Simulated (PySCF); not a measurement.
PySCF input for methylamine (CH5N), SMILES CN, PBE/def2-TZVPD. The structure is a stationary point at PBE0-D3(BJ)/def2-TZVP.

```python
import numpy as np
from pyscf import gto, scf, dft, lo
from pyscf.data import radii
from pyscf.prop.polarizability import rks as pol

mol = gto.M(
    atom='''
    C    -0.70122089   -0.01770597    0.00000000
    N     0.74517240    0.12108298   -0.00000000
    H    -1.11308974    0.48537653    0.87774572
    H    -1.11308974    0.48537651   -0.87774574
    H    -1.07528732   -1.05195947    0.00000001
    H     1.14629266   -0.33006930    0.81202774
    H     1.14629266   -0.33006931   -0.81202773
    ''',
    basis='def2-TZVPD',
    charge=0,
    spin=0,
    symmetry=True,
    max_memory=1600,
    verbose=4,
)
mf = dft.RKS(mol, xc='pbe').density_fit(auxbasis='def2-universal-jkfit')
mf.grids.level = 3
mf.conv_tol = 1e-10
mf.max_cycle = 100
mf.kernel()
mf.analyze()

# [left out here: the lines that compute and print the populations, bond orders and multipoles]
```

Program output:

```
[...]
Wave-function symmetry = A'
occupancy for each irrep:     A'   A"
                               7    2
**** MO energy ****
MO #1 (A' #1), energy= -13.9637068935587 occ= 2
MO #2 (A' #2), energy= -9.89366778955249 occ= 2
MO #3 (A' #3), energy= -0.801220941787253 occ= 2
MO #4 (A' #4), energy= -0.595087708779477 occ= 2
MO #5 (A" #1), energy= -0.442743812832907 occ= 2
MO #6 (A' #5), energy= -0.395784878230163 occ= 2
MO #7 (A' #6), energy= -0.358653624213307 occ= 2
MO #8 (A" #2), energy= -0.322678870927047 occ= 2
MO #9 (A' #7), energy= -0.197559886811487 occ= 2
MO #10 (A' #8), energy= -0.0088526170462163 occ= 0
MO #11 (A' #9), energy= 0.0211916726754716 occ= 0
MO #12 (A" #3), energy= 0.0502299614146592 occ= 0
MO #13 (A' #10), energy= 0.0649859408360918 occ= 0
MO #14 (A" #4), energy= 0.0839123452802905 occ= 0
MO #15 (A' #11), energy= 0.098887703154477 occ= 0
MO #16 (A' #12), energy= 0.107494206494816 occ= 0
MO #17 (A" #5), energy= 0.127130047730964 occ= 0
MO #18 (A' #13), energy= 0.134780770970307 occ= 0
MO #19 (A' #14), energy= 0.166136789747238 occ= 0
MO #20 (A" #6), energy= 0.172824842523973 occ= 0
MO #21 (A' #15), energy= 0.190847447263428 occ= 0
MO #22 (A' #16), energy= 0.207853782270442 occ= 0
MO #23 (A" #7), energy= 0.215201149489578 occ= 0
MO #24 (A' #17), energy= 0.22396540949994 occ= 0
MO #25 (A' #18), energy= 0.235192938816781 occ= 0
MO #26 (A" #8), energy= 0.256841850062369 occ= 0
MO #27 (A' #19), energy= 0.26487587559648 occ= 0
MO #28 (A" #9), energy= 0.273720645813378 occ= 0
MO #29 (A' #20), energy= 0.275271086808282 occ= 0
MO #30 (A" #10), energy= 0.279990782596924 occ= 0
MO #31 (A' #21), energy= 0.308609217718878 occ= 0
MO #32 (A" #11), energy= 0.331955972140294 occ= 0
MO #33 (A' #22), energy= 0.346888925725464 occ= 0
MO #34 (A' #23), energy= 0.357806893526795 occ= 0
MO #35 (A" #12), energy= 0.374833984613638 occ= 0
MO #36 (A' #24), energy= 0.378675769010252 occ= 0
MO #37 (A" #13), energy= 0.387443187419499 occ= 0
MO #38 (A' #25), energy= 0.39975780899578 occ= 0
MO #39 (A" #14), energy= 0.447658293215234 occ= 0
MO #40 (A' #26), energy= 0.466786290370757 occ= 0
MO #41 (A' #27), energy= 0.480212319694482 occ= 0
MO #42 (A' #28), energy= 0.4864582547065 occ= 0
MO #43 (A" #15), energy= 0.486614226840356 occ= 0
MO #44 (A' #29), energy= 0.553898586676709 occ= 0
MO #45 (A' #30), energy= 0.587537551040526 occ= 0
MO #46 (A" #16), energy= 0.596240842242193 occ= 0
MO #47 (A' #31), energy= 0.619081103839896 occ= 0
MO #48 (A" #17), energy= 0.671228056520501 occ= 0
MO #49 (A' #32), energy= 0.673003783176971 occ= 0
MO #50 (A' #33), energy= 0.695419669344926 occ= 0
MO #51 (A" #18), energy= 0.745773707054251 occ= 0
MO #52 (A' #34), energy= 0.75682814081317 occ= 0
MO #53 (A' #35), energy= 0.795726239471946 occ= 0
MO #54 (A" #19), energy= 0.821711055548075 occ= 0
MO #55 (A' #36), energy= 0.867497328917107 occ= 0
MO #56 (A' #37), energy= 0.909784457414993 occ= 0
MO #57 (A" #20), energy= 0.943944555691973 occ= 0
MO #58 (A' #38), energy= 1.03838235708979 occ= 0
MO #59 (A" #21), energy= 1.06304974702055 occ= 0
MO #60 (A' #39), energy= 1.11653490186426 occ= 0
MO #61 (A' #40), energy= 1.34191807409071 occ= 0
MO #62 (A" #22), energy= 1.3615134719506 occ= 0
MO #63 (A' #41), energy= 1.3961054308981 occ= 0
MO #64 (A" #23), energy= 1.43133438430685 occ= 0
MO #65 (A" #24), energy= 1.55611946855674 occ= 0
MO #66 (A' #42), energy= 1.64621735527741 occ= 0
MO #67 (A' #43), energy= 1.67078656552263 occ= 0
MO #68 (A" #25), energy= 1.68016446585837 occ= 0
MO #69 (A' #44), energy= 1.70418066236007 occ= 0
MO #70 (A" #26), energy= 1.75080535520067 occ= 0
MO #71 (A' #45), energy= 1.76768693551256 occ= 0
MO #72 (A" #27), energy= 1.86789157266821 occ= 0
MO #73 (A' #46), energy= 1.92996663682318 occ= 0
MO #74 (A' #47), energy= 2.01960847314203 occ= 0
MO #75 (A' #48), energy= 2.0373174218721 occ= 0
MO #76 (A' #49), energy= 2.1036190954344 occ= 0
MO #77 (A" #28), energy= 2.14604403424947 occ= 0
MO #78 (A" #29), energy= 2.15651594556719 occ= 0
MO #79 (A' #50), energy= 2.2562319252106 occ= 0
MO #80 (A' #51), energy= 2.3370457285898 occ= 0
MO #81 (A' #52), energy= 2.36925312939557 occ= 0
MO #82 (A" #30), energy= 2.41180045643129 occ= 0
MO #83 (A' #53), energy= 2.44010707315237 occ= 0
MO #84 (A' #54), energy= 2.57543635159407 occ= 0
MO #85 (A" #31), energy= 2.58318715861556 occ= 0
MO #86 (A' #55), energy= 2.68666515621489 occ= 0
MO #87 (A' #56), energy= 2.72243993750227 occ= 0
MO #88 (A' #57), energy= 2.7322408051718 occ= 0
MO #89 (A" #32), energy= 2.73228226050102 occ= 0
MO #90 (A" #33), energy= 2.78617745228098 occ= 0
MO #91 (A' #58), energy= 2.99229810094778 occ= 0
MO #92 (A" #34), energy= 3.00089025462093 occ= 0
MO #93 (A' #59), energy= 3.06986324102587 occ= 0
MO #94 (A" #35), energy= 3.11671075457943 occ= 0
MO #95 (A' #60), energy= 3.18896292837021 occ= 0
MO #96 (A" #36), energy= 3.23154592040975 occ= 0
MO #97 (A' #61), energy= 3.26455947189814 occ= 0
MO #98 (A' #62), energy= 3.44511273036948 occ= 0
MO #99 (A' #63), energy= 3.54734808788905 occ= 0
MO #100 (A" #37), energy= 3.56543520480352 occ= 0
MO #101 (A' #64), energy= 3.78991960012202 occ= 0
MO #102 (A" #38), energy= 3.83333403422211 occ= 0
MO #103 (A' #65), energy= 4.08569500785823 occ= 0
MO #104 (A" #39), energy= 4.12780869678506 occ= 0
MO #105 (A" #40), energy= 4.26150999047095 occ= 0
MO #106 (A' #66), energy= 4.31096237178189 occ= 0
MO #107 (A' #67), energy= 4.38818618794769 occ= 0
MO #108 (A' #68), energy= 4.68776634823694 occ= 0
MO #109 (A" #41), energy= 4.75941796316905 occ= 0
MO #110 (A' #69), energy= 4.77874615855299 occ= 0
MO #111 (A" #42), energy= 4.84736486215647 occ= 0
MO #112 (A' #70), energy= 5.00626651125208 occ= 0
MO #113 (A" #43), energy= 5.06244298468226 occ= 0
MO #114 (A' #71), energy= 5.15855030111103 occ= 0
MO #115 (A' #72), energy= 5.23203947906841 occ= 0
MO #116 (A" #44), energy= 5.46511823533775 occ= 0
MO #117 (A' #73), energy= 5.75181046384798 occ= 0
MO #118 (A' #74), energy= 22.1757826836932 occ= 0
MO #119 (A' #75), energy= 31.8366528271269 occ= 0
 ** Mulliken pop on meta-lowdin orthogonal AOs  **
 ** Mulliken pop  **
pop of  0 C 1s            1.99985
pop of  0 C 2s            1.02394
pop of  0 C 3s            0.00248
pop of  0 C 4s            0.00078
pop of  0 C 5s            0.00029
pop of  0 C 6s            0.00027
pop of  0 C 2px           0.91661
pop of  0 C 2py           1.13385
pop of  0 C 2pz           1.15112
pop of  0 C 3px           0.00272
pop of  0 C 3py           0.00263
pop of  0 C 3pz           0.00165
pop of  0 C 4px           0.00063
pop of  0 C 4py           0.00001
pop of  0 C 4pz           0.00020
pop of  0 C 3dxy          0.00471
pop of  0 C 3dyz          0.00051
pop of  0 C 3dz^2         0.00080
pop of  0 C 3dxz          0.00060
pop of  0 C 3dx2-y2       0.00138
pop of  0 C 4dxy          0.00146
pop of  0 C 4dyz          0.00030
pop of  0 C 4dz^2         0.00015
pop of  0 C 4dxz          0.00029
pop of  0 C 4dx2-y2       0.00012
pop of  0 C 5dxy          0.00317
pop of  0 C 5dyz          0.00011
pop of  0 C 5dz^2         0.00033
pop of  0 C 5dxz          0.00013
pop of  0 C 5dx2-y2       0.00016
pop of  0 C 4f-3          0.00016
pop of  0 C 4f-2          0.00006
pop of  0 C 4f-1          0.00081
pop of  0 C 4f+0          0.00000
pop of  0 C 4f+1          0.00038
pop of  0 C 4f+2          0.00001
pop of  0 C 4f+3          0.00061
pop of  1 N 1s            1.99989
pop of  1 N 2s            1.34733
pop of  1 N 3s            0.00472
pop of  1 N 4s            0.00082
pop of  1 N 5s            0.00020
pop of  1 N 6s            0.00021
pop of  1 N 2px           1.16747
pop of  1 N 2py           1.72709
pop of  1 N 2pz           1.21693
pop of  1 N 3px           0.00279
pop of  1 N 3py           0.01372
pop of  1 N 3pz           0.00198
pop of  1 N 4px           0.00017
pop of  1 N 4py           0.00087
pop of  1 N 4pz           0.00022
pop of  1 N 3dxy          0.00173
pop of  1 N 3dyz          0.00283
pop of  1 N 3dz^2         0.00116
pop of  1 N 3dxz          0.00012
pop of  1 N 3dx2-y2       0.00274
pop of  1 N 4dxy          0.00036
pop of  1 N 4dyz          0.00001
pop of  1 N 4dz^2         0.00019
pop of  1 N 4dxz          0.00040
pop of  1 N 4dx2-y2       0.00023
pop of  1 N 5dxy          0.00100
pop of  1 N 5dyz          0.00015
pop of  1 N 5dz^2         0.00020
pop of  1 N 5dxz          0.00014
pop of  1 N 5dx2-y2       0.00002
pop of  1 N 4f-3          0.00016
pop of  1 N 4f-2          0.00008
pop of  1 N 4f-1          0.00047
pop of  1 N 4f+0          0.00002
pop of  1 N 4f+1          0.00047
pop of  1 N 4f+2          0.00003
pop of  1 N 4f+3          0.00030
pop of  2 H 1s            0.87231
pop of  2 H 2s            0.00367
pop of  2 H 3s            0.00248
pop of  2 H 2px           0.00051
pop of  2 H 2py           0.00023
pop of  2 H 2pz           0.00038
pop of  2 H 3px           0.00089
pop of  2 H 3py           0.00038
pop of  2 H 3pz           0.00030
pop of  3 H 1s            0.87231
pop of  3 H 2s            0.00367
pop of  3 H 3s            0.00248
pop of  3 H 2px           0.00051
pop of  3 H 2py           0.00023
pop of  3 H 2pz           0.00038
pop of  3 H 3px           0.00089
pop of  3 H 3py           0.00038
pop of  3 H 3pz           0.00030
pop of  4 H 1s            0.90177
pop of  4 H 2s            0.00303
pop of  4 H 3s            0.00244
pop of  4 H 2px           0.00098
pop of  4 H 2py           0.00066
pop of  4 H 2pz           0.00011
pop of  4 H 3px           0.00090
pop of  4 H 3py           0.00016
pop of  4 H 3pz           0.00042
pop of  5 H 1s            0.76889
pop of  5 H 2s            0.00418
pop of  5 H 3s            0.00367
pop of  5 H 2px           0.00074
pop of  5 H 2py           0.00616
pop of  5 H 2pz           0.00062
pop of  5 H 3px           0.00051
pop of  5 H 3py           0.00324
pop of  5 H 3pz           0.00034
pop of  6 H 1s            0.76889
pop of  6 H 2s            0.00418
pop of  6 H 3s            0.00367
pop of  6 H 2px           0.00074
pop of  6 H 2py           0.00616
pop of  6 H 2pz           0.00062
pop of  6 H 3px           0.00051
pop of  6 H 3py           0.00324
pop of  6 H 3pz           0.00034
 [note: PySCF takes these on meta-Lowdin orbitals]
 ** Mulliken atomic charges  **
charge of    0C =     -0.25328
charge of    1N =     -0.49722
charge of    2H =      0.11885
charge of    3H =      0.11885
charge of    4H =      0.08953
charge of    5H =      0.21164
charge of    6H =      0.21164
Dipole moment(X, Y, Z, Debye): -0.18449, -1.23366, -0.00000
Mulliken charges [-0.5604 -0.4474  0.221   0.221   0.2229  0.1714  0.1714] spin [0. 0. 0. 0. 0. 0. 0.]
lowdin charges [-0.2274 -0.0706  0.0672  0.0672  0.063   0.0502  0.0502] spin [0. 0. 0. 0. 0. 0. 0.]
meta_lowdin charges [-0.2533 -0.4972  0.1188  0.1188  0.0895  0.2116  0.2116] spin [0. 0. 0. 0. 0. 0. 0.]
IAO charges [-0.3234 -0.5978  0.1502  0.1502  0.1152  0.2528  0.2528] spin [0. 0. 0. 0. 0. 0. 0.]
bond order C1-N2: Mayer 0.823, Wiberg (Lowdin) 1.777
bond order C1-H3: Mayer 0.968, Wiberg (Lowdin) 0.885
bond order N2-H3: Mayer 0.006, Wiberg (Lowdin) 0.175
bond order C1-H4: Mayer 0.968, Wiberg (Lowdin) 0.885
bond order N2-H4: Mayer 0.006, Wiberg (Lowdin) 0.175
bond order H3-H4: Mayer 0.035, Wiberg (Lowdin) 0.116
bond order C1-H5: Mayer 0.967, Wiberg (Lowdin) 0.888
bond order N2-H5: Mayer 0.079, Wiberg (Lowdin) 0.169
bond order H3-H5: Mayer 0.040, Wiberg (Lowdin) 0.117
bond order H4-H5: Mayer 0.040, Wiberg (Lowdin) 0.117
bond order C1-H6: Mayer 0.007, Wiberg (Lowdin) 0.193
bond order N2-H6: Mayer 0.974, Wiberg (Lowdin) 1.047
bond order C1-H7: Mayer 0.007, Wiberg (Lowdin) 0.193
bond order N2-H7: Mayer 0.974, Wiberg (Lowdin) 1.047
bond order H6-H7: Mayer 0.004, Wiberg (Lowdin) 0.121
 [note: Wiberg indices on Lowdin orbitals are inflated in this large, diffuse basis, for C-N and for the non-bonded pairs; C-N is a single bond]
dipole / D [-0.1845 -1.2337 -0.    ] traceless quadrupole (Buckingham) / D A [[-0.0067 -3.0014  0.    ]
 [-3.0014 -2.1223 -0.    ]
 [ 0.     -0.      2.129 ]]
ESP charges [ 0.2437 -0.8842  0.019   0.019  -0.0572  0.3299  0.3299]
Isotropic polarizability 26.8297873709
Polarizability anisotropy 4.43001440419
 [note: both in bohr^3; PySCF takes this anisotropy from the diagonal elements only, leaving out xy = 0.658, so the full anisotropy is slightly larger]
```

The run converged.
